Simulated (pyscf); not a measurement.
PySCF, gas phase, ωB97X-D3(BJ)/def2-SVP geometries. Correlated levels are frozen-core, on RHF or UHF. ΔMP2 is the change of the MP2 total energy from the triple- to the quadruple-zeta basis.

Estimate by transition-state theory the rate constant of `[NH]=[SiH2]` + `[NH2]` [doublet] -> `[NH]=[SiH]` [doublet] + `[NH3]` (doublet surface; H–Si broken, H–N formed) at 1200 K, with CCSD(T)/def2-TZVPP + ΔMP2(QZVPP) energies (ideal gas, 1 atm, RRHO with modes under 100 cm⁻¹ raised to 100, one conformer, R ln 2 for chiral ones without a mode under 150 cm⁻¹; no tunnelling).

The electronic barrier is 3.5 kcal/mol and the thermal terms add +34.1, so ΔG‡ = 37.6 kcal/mol. With k_BT/h = 2.50e+13 s⁻¹ and RT = 2.385 kcal/mol, and a volume of 1.64e-19 cm³ per molecule at 1 atm, k = 5.8e-13 cm³ molecule⁻¹ s⁻¹. Wigner's tunnelling factor for 595i cm⁻¹ would be 1.02. A shift of 1 kcal/mol in the barrier changes k by a factor 1.5. The reactants may also form a dative adduct at HN=SiH₂; it and routes through it were not searched. The same reactants have a lower exit, to •HN–SiH₂–NH₂ (no saddle found, reaction energy -65.5 kcal/mol at ωB97M-D3(BJ)/def2-TZVP). HN=SiH₂ lies 18.2 kcal/mol over its isomer H₂N–SiH: [singlet] (electronic energy, ωB97M-D3(BJ)/def2-TZVP). One saddle was located; it need not be the lowest between these sides. The angle at the transferred H is 167°. The CCSD(T) − MP2 part came from the unnamed code, without density fitting, on the same reference.
